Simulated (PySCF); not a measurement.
Isomers of C3H7N, one conformer each; single-point electronic energies without zero-point terms and without any empirical dispersion term.

Level: wB97X-D/pcSseg-2 in PySCF, non-relativistic, each on one gas-phase PBE0-D3(BJ)/def2-TZVP geometry that isn't relaxed in the solvent. The solvent is an IEF-PCM continuum (cavity from Bondi-type radii × 1.2). The model holds no explicit solvent molecules, cavitation or dispersion.

| isomer | relative energy, gas (kcal/mol) | dipole (D) |
| --- | --- | --- |
| `C=CCN` | 0.0 | 1.31 |
| `NC1CC1` | 4.4 | 1.21 |
| `C1CNC1` | 7.5 | 1.31 |

Task: How do the relative energies look in chloroform (ε = 4.711)?

Result: 
```tsv
isomer	relative energy, solvent (kcal/mol)	E(solvent) − E(gas) (kcal/mol)	dipole in solvent (D)
`C=CCN`	0.0	-3.3	1.62
`NC1CC1`	4.3	-3.3	1.50
`C1CNC1`	8.4	-2.4	1.64
```

The order is unchanged. Conformers: `[CH2:1]=[CH:2][CH2:3][NH2:4]` with C1–C2–C3–N4 -126°, C2–C3–N4–H -175° and 66°; `[NH2:1][CH:2]1[CH2:3][CH2:4]1` with H–N1–C2–C3 23° and 142°. The gains span 0.9 kcal/mol, the gas-phase energies 7.5 kcal/mol.

Timing: 6 timed runs behind this (wB97X-D/pcSseg-2 NMR shielding; inputs of 11 atoms) needed 19 to 42 s of wall time each (median 22 s), on one thread of various Arm Neoverse and Intel Xeon processors. The hosts were shared, so the times are rough.
